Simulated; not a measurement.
Pulling on the N1–H2 bond and 2 like it together in NH3 (SMILES N) (multiplicity 1 held, fragments rigid). Energies count from the point at 1.014 Å.
Geometry at that point (charge 0, multiplicity 1):
```csv
atom,x (Å),y (Å),z (Å)
N,0.0004,-0.0009,0.1116
H,-0.5856,-0.7374,-0.2646
H,-0.3489,0.8782,-0.2523
H,0.9319,-0.1345,-0.2646
```

R- and RO- levels are restricted; in cc, def2 and unpolarised 6-31G sets they are followed outwards from rest. U- levels take the lowest unrestricted solution at each point, which mixes spins at long bonds. Active spaces are followed from a long bond inwards. Full CI gives the lowest state of the spin. Levels need not reach the same state.

Frozen-core correlation.

The values were computed with an electronic-structure code. Each number belongs to the level named beside it.

```
level                            energy at R = 3.243 Å (kcal/mol)
-------------------------------  --------------------------------
U-HF/6-31G                                                 176.68
U-MP2/6-31G                                                232.48
U-SCS-MP2/6-31G                                            236.93
R-CCSD/6-31G                                                87.54
R-CCSD(T)/6-31G                                            -54.31
R-CCSDT/6-31G                                               78.78
CASSCF(6,6)/6-31G                                               ?
FIC-MRCISD on CASSCF(6,6)/6-31G                            236.30
FCI/6-31G                                                  236.79
```

The R-CCSD, R-CCSD(T) and R-CCSDT values lie far below full CI because coupled cluster on a closed-shell reference breaks down with three bonds stretched this far: they show a failure of the method, not the true energy of pulling the bonds.

Problem. Fill in the missing entries.

Solution. 
- CASSCF(6,6)/6-31G, energy at R = 3.243 Å (kcal/mol): 223.79

Doubts at one or more of the structures used: a spin-contaminated determinant (U-HF/6-31G, U-MP2/6-31G, U-SCS-MP2/6-31G); other coupled-cluster roots lie near (R-CCSD/6-31G, R-CCSD(T)/6-31G, R-CCSDT/6-31G); T1 above 0.05 (R-CCSD/6-31G, R-CCSD(T)/6-31G, R-CCSDT/6-31G); a restricted determinant that unrestricted orbitals would lower (R-CCSD/6-31G, R-CCSD(T)/6-31G, R-CCSDT/6-31G).
